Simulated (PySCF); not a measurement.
**Computed data sheet: 1-chloro-2-methylpropene (`CC(C)=CCl`)**

Species: 1-chloro-2-methylpropene, C4H7Cl.
Structure used (PBE0-D3(BJ)/def2-TZVP), in Å, numbered top down from 1:
```
atom  x, y, z in Å
C1     1.3042   -0.2425    0.5477
C2    -0.0670   -0.1502   -0.0435
C3    -0.6485    1.2172   -0.1559
C4    -0.6808   -1.2618   -0.4337
Cl5   -2.2562   -1.3223   -1.1357
H6     1.6578   -1.2727    0.6045
H7     1.3179    0.1827    1.5562
H8     2.0196    0.3332   -0.0486
H9    -1.6650    1.2016   -0.5448
H10   -0.0332    1.8378   -0.8155
H11   -0.6546    1.7082    0.8223
H12   -0.2303   -2.2409   -0.3390
```

Among its groups: C=C double bond and C–Cl bond.

**PBE0-D3(BJ)/def2-TZVP geometry optimisation, gas phase (PySCF)**

* Rotational constants A, B, C: 8.502, 2.271, 1.833 GHz

From B97-2/pcSseg-2 ground state and GIAO shieldings, non-relativistic (PySCF):

- Dipole moment: 2.00 D
- HOMO energy: -6.64 eV
- LUMO energy: 0.11 eV
- HOMO–LUMO gap: 6.75 eV
- 13C chemical shifts (computed TMS as zero) by class: 145.3 (C2), 124.3 (C4), 26.1 (C1), 20.0 (C3) ppm
- 1H chemical shifts (computed TMS as zero) by class: 6.01 (H12), 1.90 (H9/H10/H11), 1.80 (H6/H7/H8) ppm
- Isotropic shieldings of nuclei other than C and H, by class: 762 (Cl5) ppm

Monoisotopic mass from the formula: 90.0236 u.

The rotational constants make it an asymmetric top with κ = (2B − A − C)/(A − C) = -0.87, nearer the prolate limit (−1). With B = h/(8π²I), that is 505.379 GHz u Å² over I, the principal moments of inertia are 59.4, 222.5 and 275.7 u Å² (most abundant isotopes); the inertial defect Ic − Ia − Ib is -6.2 u Å² (zero for a rigid planar frame, negative otherwise). In atomic units the dipole is 0.79 e·bohr (1 au = 2.5417 D).

Geometry: PBE0-D3(BJ)/def2-TZVP; no solvent or vibrations. NMR classes are plain means over equivalent atoms (diastereotopic ones count apart unless rotation or inversion swaps them), as if these changed places fast; in this geometry the members of some classes differ.

For the geometry optimisation (PBE0-D3(BJ)/def2-TZVP), on one thread of an Arm Neoverse N1, shared host, this took 4.4 min and 0.76 GiB of memory at its peak.
